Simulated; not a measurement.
What each rung costs, and what it gives

Saddle point of C₂H₄OS, singlet (C₂H₄OS ([CH3][C]([O])[SH]) → C₂H₄OS (C=C(O)S); bonds formed: H1–O5; bonds broken: H1–C2), PBE0-D4/def2-TZVP structure:

H1  (-1.081, 0.646, -0.939)
C2  (-0.346, -0.615, -0.591)
C3  (-0.006, 0.511, 0.199)
S4  (0.846, 0.654, 1.694)
O5  (-0.516, 1.573, -0.306)
H6  (-0.418, -1.611, -0.167)
H7  (0.149, -0.580, -1.562)
H8  (1.373, -0.579, 1.673)
(Å)

Barriers are electronic and count from the start structure reached by relaxing down the imaginary mode.

Computed with an electronic-structure code (basis: as named in each row); correlated methods freeze the cores. B3LYP uses VWN-RPA correlation. Extrapolation: Hartree–Fock as exp(−7.88 √X), correlation as X^−2.97.

Times are rough, for one single point on 2 threads of a shared host (Arm Neoverse N1).

The estimate by CCSD(T) at an estimated basis limit (MP2 extrapolated from triple and quadruple zeta, plus CCSD(T) − MP2 in triple zeta) is 3.042 eV.

```tsv
method	basis	time (s)	barrier (eV)	method less estimate
HF	STO-3G	under 1	4.800	1.758
PBE-D4	STO-3G	under 1	3.087	0.045
SPW92	def2-SVP	under 1	2.447	-0.595
B3LYP-D4	6-31G	1	3.358	0.316
PBE-D4	def2-SVP	2	2.699	-0.343
PBE0-D4	def2-SVP	2	2.919	-0.123
SPW92	def2-TZVPP	2	2.456	-0.585
BLYP-D4	def2-TZVPP	3	2.857	-0.184
PBE-D4	def2-TZVPP	3	2.705	-0.337
BHLYP-D4	def2-TZVPP	4	3.245	0.203
CCSD(T)	def2-SVP	5	3.180	0.138
PBE0-D4	def2-TZVPP	5	2.904	-0.137
B3LYP-D4	def2-TZVPP	5	3.002	-0.040
CAM-B3LYP-D4	def2-TZVPP	6	3.037	-0.005
wB97M-V	def2-SVP	7	2.961	-0.081
r2SCAN-D4	def2-TZVPP	8	2.879	-0.163
r2SCAN0-D4	def2-TZVPP	8	3.004	-0.038
RPA on PBE	def2-TZVPP	8	3.014	-0.028
B2PLYP	def2-TZVPP	9	3.021	-0.020
PBE-QIDH	def2-TZVPP	9	3.018	-0.024
wB97X-V	def2-TZVPP	13	3.060	0.019
B97M-V	def2-TZVPP	15	3.020	-0.022
wB97M-V	def2-TZVPP	16	2.976	-0.066
MP2	def2-QZVPP	30	2.960	-0.081
CCSD(T)	def2-TZVPP	110	3.055	0.014
```

All methods are single points on the PBE0-D4 structures.

T1 diagnostic: at most 0.019.

Labels in which every atom is bracketed show which atoms are joined, not bond orders.
